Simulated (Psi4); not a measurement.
# BPH4Cl− (SMILES P[BH2-]Cl), step by step, part 2 of 2

Psi4 1.11. Earlier steps stand in the parts before.

## 3. Vibrational wavenumbers at B3LYP-D3(BJ)/6-31G(d) (density fitting, Cartesian functions) (run 2)

bclh4p.sdf

```

     RDKit          3D

  7  6  0  0  0  0  0  0  0  0999 V2000
   -1.2781    0.3383   -0.1425 P   0  0  0  0  0  0  0  0  0  0  0  0
    0.6414    0.0052    0.3608 B   0  0  0  0  0  0  0  0  0  0  0  0
    0.6861   -1.6625    1.3933 Cl  0  0  0  0  0  0  0  0  0  0  0  0
   -1.4438   -0.6370   -1.1812 H   0  0  0  0  0  0  0  0  0  0  0  0
   -1.0570    1.3993   -1.0885 H   0  0  0  0  0  0  0  0  0  0  0  0
    1.3667   -0.1465   -0.5971 H   0  0  0  0  0  0  0  0  0  0  0  0
    1.0011    0.9039    1.0931 H   0  0  0  0  0  0  0  0  0  0  0  0
  2  1  1  0
  3  2  1  0
  4  1  1  0
  5  1  1  0
  6  2  1  0
  7  2  1  0
M  CHG  1   2  -1
M  END
$$$$
```

run_ase.py

```python
import numpy as np
from ase.calculators.psi4 import Psi4
from ase.io import read
from ase.vibrations import Vibrations

atoms = read('bclh4p.sdf')
calc = Psi4(atoms=atoms, method='b3lyp-d3bj', basis='6-31G*', memory='1600MB', num_threads=1, charge=-1, multiplicity=1, label='psi4-calc')
atoms.calc = calc

vib = Vibrations(atoms, delta=0.005)
vib.run()
vib.summary()
```

Command:

```sh
$ python run_ase.py
```

psi4-calc.dat:

```text
gradient() will perform analytic gradient computation.

   => Loading Basis Set <=

    Name: 6-31G*
    Role: ORBITAL
    Keyword: BASIS

   => B3LYP-D3(BJ): Empirical Dispersion <=

        s6 =       1.000000
        s8 =       1.988900
        a1 =       0.398100
        a2 =       4.421100

         ---------------------------------------------------------
                                   SCF
                              RKS Reference
                        1 Threads,   1525 MiB Core
         ---------------------------------------------------------

  ==> Geometry <==

    Molecular point group: c1
    Full point group: C1

    Geometry (in Angstrom), charge = -1, multiplicity = 1:

       Center              X                  Y                   Z               Mass
    ------------   -----------------  -----------------  -----------------  -----------------
         P           -1.171064151854     0.907164188335    -0.716667815249    30.973761998420
         B            0.748435848146     0.574064188335    -0.213367815249    11.009305360000
         CL           0.793135848146    -1.093635811665     0.819132184751    34.968852682000
         H           -1.336764151854    -0.068135811665    -1.755367815249     1.007825032230
         H           -0.949964151854     1.968164188335    -1.662667815249     1.007825032230
         H            1.473735848146     0.422364188335    -1.171267815249     1.007825032230
         H            1.108135848146     1.472764188335     0.523932184751     1.007825032230

  Running in c1 symmetry.

  Rotational constants: A =      0.71209  B =      0.09280  C =      0.08535 [cm^-1]
  Rotational constants: A =  21347.95557  B =   2782.21661  C =   2558.64533 [MHz]
  Nuclear repulsion =  120.950487214272101

  Charge       = -1
  Multiplicity = 1
  Electrons    = 42
  Nalpha       = 21
  Nbeta        = 21

  ==> Algorithm <==

  SCF Algorithm Type is DF.
  DIIS enabled.
  MOM disabled.
  Fractional occupation disabled.
  Guess Type is SAD.
  Energy threshold   = 1.00e-08
  Density threshold  = 1.00e-08
  Integral threshold = 1.00e-12

  ==> Primary Basis <==

  Basis Set: 6-31G*
    Blend: 6-31G*
    Number of shells: 30
    Number of basis functions: 61
    Number of Cartesian functions: 61
    Spherical Harmonics?: false
    Max angular momentum: 2

  ==> DFT Potential <==

   => LibXC <=

    Version 7.1.2

   => Composite Functional: B3LYP-D3BJ2B <=

    B3LYP-d3bj2b Hyb-GGA Exchange-Correlation Functional

    Deriv               =              1
    GGA                 =           TRUE
    Meta                =          FALSE

    Exchange Hybrid     =           TRUE
    MP2 Hybrid          =          FALSE

   => Exchange Functionals <=

    0.0800   Slater exchange
    0.7200         Becke 88

   => Exact (HF) Exchange <=

    0.2000               HF

   => Correlation Functionals <=

    0.1900   Vosko, Wilk & Nusair (VWN5_RPA)
    0.8100   Lee, Yang & Parr

   => LibXC Density Thresholds  <==

    XC_HYB_GGA_XC_B3LYP:  1.00E-15

   => Molecular Quadrature <=

    Radial Scheme          =       TREUTLER
    Pruning Scheme         =           NONE
    Nuclear Scheme         =       TREUTLER

    Blocking Scheme        =         OCTREE
    BS radius alpha        =              1
    Pruning alpha          =              1
    Radial Points          =             75
    Spherical Points       =            302
    Total Points           =         150270
    Total Blocks           =           1180
    Max Points             =            256
    Max Functions          =             60
    Weights Tolerance      =       1.00E-15

   => Loading Basis Set <=

    Name: (6-31G* AUX)
    Role: JKFIT
    Keyword: DF_BASIS_SCF

  ==> Integral Setup <==

  DFHelper Memory: AOs need 0.014 GiB; user supplied 0.897 GiB.
  SCF_SUBTYPE=INCORE selected. In-core MEM_DF algorithm will be used.
  Using in-core AOs.

  ==> MemDFJK: Density-Fitted J/K Matrices <==

    J tasked:                   Yes
    K tasked:                   Yes
    wK tasked:                   No
    Memory [MiB]:               918
    Algorithm:                 Core
    Schwarz Cutoff:           1E-12
    Mask sparsity (%):       1.7737
    Fitting Condition:        1E-10

   => Auxiliary Basis Set <=

  Basis Set: (6-31G* AUX)
    Blend: CC-PVDZ-JKFIT
    Number of shells: 132
    Number of basis functions: 441
    Number of Cartesian functions: 441
    Spherical Harmonics?: false
    Max angular momentum: 3

  Cached 100.0% of DFT collocation blocks in 0.220 [GiB].

  Minimum eigenvalue in the overlap matrix is 6.6430756896E-03.
  Reciprocal condition number of the overlap matrix is 1.1288012949E-03.
    Using symmetric orthogonalization.

  ==> Pre-Iterations <==

  SCF Guess: Superposition of Atomic Densities via on-the-fly atomic UHF (no occupation information).

   -------------------------
    Irrep   Nso     Nmo
   -------------------------
     A         61      61
   -------------------------
    Total      61      61
   -------------------------

  ==> Iterations <==

                           Total Energy        Delta E     RMS |[F,P]|

   @DF-RKS iter SAD:  -828.30865373659674   -8.28309e+02   0.00000e+00
   @DF-RKS iter   1:  -828.74103786501973   -4.32384e-01   7.64176e-03 ADIIS/DIIS
   @DF-RKS iter   2:  -828.74113528014357   -9.74151e-05   7.78960e-03 ADIIS/DIIS
   @DF-RKS iter   3:  -828.90172980480895   -1.60595e-01   9.01231e-04 ADIIS/DIIS
   @DF-RKS iter   4:  -828.90345130780474   -1.72150e-03   2.38047e-04 ADIIS/DIIS
   @DF-RKS iter   5:  -828.90357530964013   -1.24002e-04   7.16163e-05 DIIS
   @DF-RKS iter   6:  -828.90358754510771   -1.22355e-05   7.80128e-06 DIIS
   @DF-RKS iter   7:  -828.90358769994737   -1.54840e-07   1.63876e-06 DIIS
   @DF-RKS iter   8:  -828.90358770700777   -7.06041e-09   4.73889e-07 DIIS
   @DF-RKS iter   9:  -828.90358770759269   -5.84919e-10   1.07301e-07 DIIS
   @DF-RKS iter  10:  -828.90358770762202   -2.93312e-11   1.84202e-08 DIIS
   @DF-RKS iter  11:  -828.90358770762191    1.13687e-13   4.87027e-09 DIIS
  Energy and wave function converged.

  ==> Post-Iterations <==

   Electrons on quadrature grid:
      Ntotal   =   41.9999994794 ; deviation = -5.206e-07

    Orbital Energies [Eh]
    ---------------------

    Doubly Occupied:

       1A   -101.306998     2A    -76.872876     3A     -9.223153
       4A     -6.984105     5A     -6.979084     6A     -6.978861
       7A     -6.549551     8A     -6.346130     9A     -4.509455
      10A     -4.507367    11A     -4.503113    12A     -0.583001
      13A     -0.437713    14A     -0.282591    15A     -0.199635
      16A     -0.163883    17A     -0.139384    18A     -0.132196
      19A     -0.087659    20A     -0.072396    21A     -0.044314

    Virtual:

      22A      0.217649    23A      0.240492    24A      0.272044
      25A      0.297568    26A      0.352059    27A      0.369546
      28A      0.470804    29A      0.490969    30A      0.507501
      31A      0.558989    32A      0.610150    33A      0.616778
      34A      0.648297    35A      0.654919    36A      0.678267
      37A      0.693668    38A      0.793691    39A      0.872189
      40A      0.891203    41A      0.915445    42A      0.926787
      43A      0.975946    44A      1.081603    45A      1.084111
      46A      1.106546    47A      1.119265    48A      1.130772
      49A      1.176417    50A      1.189831    51A      1.222938
      52A      1.313126    53A      1.361242    54A      1.581681
      55A      1.624125    56A      1.949977    57A      1.986707
      58A      2.011074    59A      3.591814    60A      3.738202
      61A      4.486225

    Final Occupation by Irrep:
              A
    DOCC [    21 ]
    NA   [    21 ]
    NB   [    21 ]

  @DF-RKS Final Energy:  -828.90358770762191

   => Energetics <=

    Nuclear Repulsion Energy =            120.9504872142721013
    One-Electron Energy =               -1393.0119668761969933
    Two-Electron Energy =                 489.3366338647525140
    DFT Exchange-Correlation Energy =     -46.1688716490344362
    Empirical Dispersion Energy =          -0.0098702614148948
    VV10 Nonlocal Energy =                  0.0000000000000000
    Total Energy =                       -828.9035877076219094

Computation Completed

Properties will be evaluated at   0.000000,   0.000000,   0.000000 [a0]

Properties computed using the SCF density matrix

 Multipole Moments:

 ------------------------------------------------------------------------------------
     Multipole            Electronic (a.u.)      Nuclear  (a.u.)        Total (a.u.)
 ------------------------------------------------------------------------------------

 L = 1.  Multiply by 2.5417464519 to convert [e a0] to [Debye]
 Dipole X            :         -0.1790957           -0.0856617           -0.2647574
 Dipole Y            :         -3.3064983            3.1768785           -0.1296197
 Dipole Z            :          3.4875023           -3.6981570           -0.2106547
 Magnitude           :                                                    0.3623164

 ------------------------------------------------------------------------------------

	total time  =          3 seconds =       0.05 minutes

         ------------------------------------------------------------
                                   SCF GRAD
         ------------------------------------------------------------

  ==> Geometry <==

    Molecular point group: c1
    Full point group: C1

    Geometry (in Angstrom), charge = -1, multiplicity = 1:

       Center              X                  Y                   Z               Mass
    ------------   -----------------  -----------------  -----------------  -----------------
         P           -1.171064151854     0.907164188335    -0.716667815249    30.973761998420
         B            0.748435848146     0.574064188335    -0.213367815249    11.009305360000
         CL           0.793135848146    -1.093635811665     0.819132184751    34.968852682000
         H           -1.336764151854    -0.068135811665    -1.755367815249     1.007825032230
         H           -0.949964151854     1.968164188335    -1.662667815249     1.007825032230
         H            1.473735848146     0.422364188335    -1.171267815249     1.007825032230
         H            1.108135848146     1.472764188335     0.523932184751     1.007825032230

  Nuclear repulsion =  120.950487214272087

  ==> Basis Set <==

  Basis Set: 6-31G*
    Blend: 6-31G*
    Number of shells: 30
    Number of basis functions: 61
    Number of Cartesian functions: 61
    Spherical Harmonics?: false
    Max angular momentum: 2

  ==> DFJKGrad: Density-Fitted SCF Gradients <==

    Gradient:                    1
    J tasked:                  Yes
    K tasked:                  Yes
    wK tasked:                  No
    Integrals threads:           1
    Memory [MiB]:             1144
    Schwarz Cutoff:          1E-12
    Fitting Condition:       1E-10

   => Auxiliary Basis Set <=

  Basis Set: (6-31G* AUX)
    Blend: CC-PVDZ-JKFIT
    Number of shells: 132
    Number of basis functions: 441
    Number of Cartesian functions: 441
    Spherical Harmonics?: false
    Max angular momentum: 3

  ==> DFT Potential <==

   => LibXC <=

    Version 7.1.2

   => Composite Functional: B3LYP-D3BJ2B <=

    B3LYP-d3bj2b Hyb-GGA Exchange-Correlation Functional

    Deriv               =              1
    GGA                 =           TRUE
    Meta                =          FALSE

    Exchange Hybrid     =           TRUE
    MP2 Hybrid          =          FALSE

   => Exchange Functionals <=

    0.0800   Slater exchange
    0.7200         Becke 88

   => Exact (HF) Exchange <=

    0.2000               HF

   => Correlation Functionals <=

    0.1900   Vosko, Wilk & Nusair (VWN5_RPA)
    0.8100   Lee, Yang & Parr

   => LibXC Density Thresholds  <==

    XC_HYB_GGA_XC_B3LYP:  1.00E-15

   => Molecular Quadrature <=

    Radial Scheme          =       TREUTLER
    Pruning Scheme         =           NONE
    Nuclear Scheme         =       TREUTLER

    Blocking Scheme        =         OCTREE
    BS radius alpha        =              1
    Pruning alpha          =              1
    Radial Points          =             75
    Spherical Points       =            302
    Total Points           =         150270
    Total Blocks           =           1180
    Max Points             =            256
    Max Functions          =             60
    Weights Tolerance      =       1.00E-15

  -Total Gradient:
     Atom            X                  Y                   Z
    ------   -----------------  -----------------  -----------------
       1       -0.000084069295     0.000033343297    -0.000077166632
       2       -0.000256200567    -0.000769936017    -0.000897964294
       3       -0.000089423557     0.000147705617    -0.000048983538
       4       -0.000073498962    -0.000095040031     0.000135915309
       5        0.000052374783    -0.000041773469     0.000016325159
       6        0.000103555949    -0.000040167350    -0.000062471802
       7        0.000329276096     0.000760379176     0.000977808402

	total time  =          1 seconds =       0.02 minutes
```

The script printed:

```text
---------------------
  #    meV     cm^-1
---------------------
  0    0.9i      6.9i
  1    0.3i      2.5i
  2    0.0i      0.3i
  3    0.0       0.1
  4    0.1       0.8
  5    1.5      12.5
  6   18.5     149.0
  7   24.4     196.8
  8   59.8     482.0
  9   69.0     556.8
 10   73.0     589.0
 11   91.7     739.3
 12  102.5     826.4
 13  115.3     929.9
 14  131.8    1063.1
 15  139.2    1122.6
 16  148.5    1197.7
 17  285.0    2299.0
 18  288.1    2324.0
 19  304.4    2455.4
 20  310.7    2506.2
---------------------
Zero-point energy: 1.082 eV
```

Wall time 2.8 min (1 thread of Intel Xeon Platinum 8488C (Sapphire Rapids), shared host); peak memory 1.3 GiB.

## 4. Outcome

This closing draws on all 2 parts.

| quantity | value |
| --- | --- |
| run 1, B3LYP-D3(BJ)/6-31G*: total energy at the end | -828.90359 Eh |
| run 1, B3LYP-D3(BJ)/6-31G*: HOMO energy | -1.20 eV |
| run 1, B3LYP-D3(BJ)/6-31G*: LUMO energy | 5.92 eV |
| run 1, B3LYP-D3(BJ)/6-31G*: HOMO–LUMO gap (to an unbound level, set by the basis) | 7.13 eV |
| run 1, B3LYP-D3(BJ)/6-31G*: dispersion energy | -25.91 kJ/mol |

**Reading.** The optimisation (run 1, B3LYP-D3(BJ)/6-31G*) took 26 steps and changed the energy by -0.152 eV.
